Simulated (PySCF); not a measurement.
Spectrum to structure. Method used: TDDFT CAM-B3LYP/def2-SVPD, vertical, gas phase, core orbitals frozen in the response in PySCF 2.14.0, density-fitted response routines. Geometries: GFN2-xTB, one conformer each.

```tsv
state	E (eV)	λ (nm)	f
S1	3.66	338.3	0.0007
S2	4.27	290.1	0.0099
S3	4.51	274.7	0.0008
S4	6.10	203.3	0.020
S5	6.27	197.7	0.177
S6	6.51	190.5	0.364
S7	7.02	176.5	0.216
S8	7.08	175.0	0.071
```

Orbital energies (eV): HOMO-3 -11.41, HOMO-2 -10.47, HOMO-1 -9.11, HOMO -8.28, LUMO -0.56, LUMO+1 -0.27, LUMO+2 1.23.

Question: Which candidate is it?
A. `P#CP` (CH2P2)
B. `C=CSC` (C3H6S)
C. `CC(C)=S` (C3H6S)

Answer: A. Its S1 lies at 3.66 eV; the nearest of the others has S1 at 2.58 eV. S1 is HOMO→LUMO (90%). Löwdin shares by element: HOMO phosphorus 60%, carbon 32%, hydrogen 4% or more; LUMO phosphorus 60%, carbon 32%. At the same level the other candidates give, for their lowest levels:
- `CC(C)=S`: 2.58 eV (f 0.000); 5.83 eV (f 0.282); 5.96 eV (f 0.069); 6.49 eV (f 0.000); 6.62 eV (f 0.013); T1 2.12 eV; HOMO -7.65, LUMO -0.82 eV
- `C=CSC`: 5.49 eV (f 0.001); 5.92 eV (f 0.273); 6.03 eV (f 0.005); 6.47 eV (f 0.017); 6.95 eV (f 0.010); T1 3.96 eV; HOMO -7.51, LUMO 1.17 eV
Triplets come from the Tamm–Dancoff approximation.

Timing: 3 timed runs behind this (TDDFT CAM-B3LYP/def2-SVPD; inputs of 5 to 10 atoms) took 10 to 13 s of wall time each, on one thread (processor not recorded).
